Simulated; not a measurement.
AlH5SSi, SMILES [AlH2][S][SiH3], a composite energy at a relaxed geometry

Program: the DFT code, driven from Python.

The script, `alh5ssi_composite.py`:
```python
import itertools
import warnings

import dft as az
from ase import Atoms
from ase.data import atomic_numbers, covalent_radii
import numpy as np

BASIS = "def2-SVP"
XC = "PBE0"

warnings.simplefilter("ignore", az.DeckWarning)

atoms = Atoms(["Al", "S", "Si", "H", "H", "H", "H", "H"], positions=[
    (-0.716, 1.0629, -1.1766),
    (0.2755, -0.9049, -1.3084),
    (0.5781, -0.956, 0.7995),
    (-2.2678, 1.1842, -0.9534),
    (0.0882, 2.4477, -1.3135),
    (1.3159, -2.1838, 1.1607),
    (-0.652, -0.9179, 1.5236),
    (1.4702, 0.2108, 1.2122),
])
system = az.Crystal.molecule_from_ase(atoms)

job = system.calculation().basis(gaussian=BASIS).functional(XC)
symbols = [site.symbol for site in system.cartesian_sites]
start = np.array([site.position_ang for site in system.cartesian_sites], dtype=float)
data = job.relax(force_tolerance=0.01).run().report
end = np.array(data["positions_ang"])
radius = [covalent_radii[atomic_numbers[s]] for s in symbols]
span = lambda where, i, j: np.linalg.norm(where[i] - where[j])
bonded = [(i, j) for i, j in itertools.combinations(range(len(symbols)), 2) if min(span(start, i, j), span(end, i, j)) < 1.2 * (radius[i] + radius[j])]
print("pair        before    after (A)")
for i, j in bonded:
    print(f"{symbols[i]}{i}-{symbols[j]}{j}".ljust(10), f"{span(start, i, j):8.4f} {span(end, i, j):8.4f}")

minimum = az.Crystal.molecule()
for symbol, place in zip(symbols, end):
    minimum = minimum.atom(symbol, place.tolist())
at_minimum = minimum.calculation()
level = lambda method, basis: at_minimum.basis(gaussian=basis).correlation(method).run().report
small, large, cluster = level("mp2", "cc-pVDZ"), level("mp2", "cc-pVTZ"), level("ccsd_t", "cc-pVDZ")
corr = lambda each: (each["free_energy_ev"] - each["reference_energy_ev"]) / 27.211386246
mp2_limit = (27 * corr(large) - 8 * corr(small)) / 19
pieces = {"HF / cc-pVTZ": large["reference_energy_ev"] / 27.211386246, "MP2 correlation, DZ-TZ limit": mp2_limit, "CCSD(T) - MP2 / cc-pVDZ": corr(cluster) - corr(small)}
for name, value in pieces.items():
    print(f"{name:32s} {value:14.6f} Ha")
print(f"{'sum':32s} {sum(pieces.values()):14.6f} Ha")
print("T1 diagnostic", round(cluster["correlation"]["coupled_cluster"]["t1_diagnostic"], 4))
```

```console
$ python alh5ssi_composite.py
pair        before    after (A)
Al0-S1       2.2074   2.1879
Al0-H3       1.5725   1.5867
Al0-H4       1.6072   1.5819
S1-Si2       2.1301   2.1560
Si2-H5       1.4773   1.4906
Si2-H6       1.4279   1.4931
Si2-H7       1.5256   1.4929
HF / cc-pVTZ                        -931.391703 Ha
MP2 correlation, DZ-TZ limit          -0.419215 Ha
CCSD(T) - MP2 / cc-pVDZ               -0.060590 Ha
sum                                 -931.871509 Ha
T1 diagnostic 0.0121
```

Notes:
- Total energies depend on the basis set; only differences at equal settings carry meaning.
- The sum leaves out core correlation, relativity, the Hartree-Fock basis error and zero-point energy; a DZ-TZ extrapolation is rough.
- Inner cores stay frozen, so this is valence correlation.
- For Al to Cl the sets with a tight d function, cc-pV(X+d)Z, are usual.
- Timing: 80 s on 1 thread of Arm Neoverse V2 (shared host), peak memory 0.38 GiB.
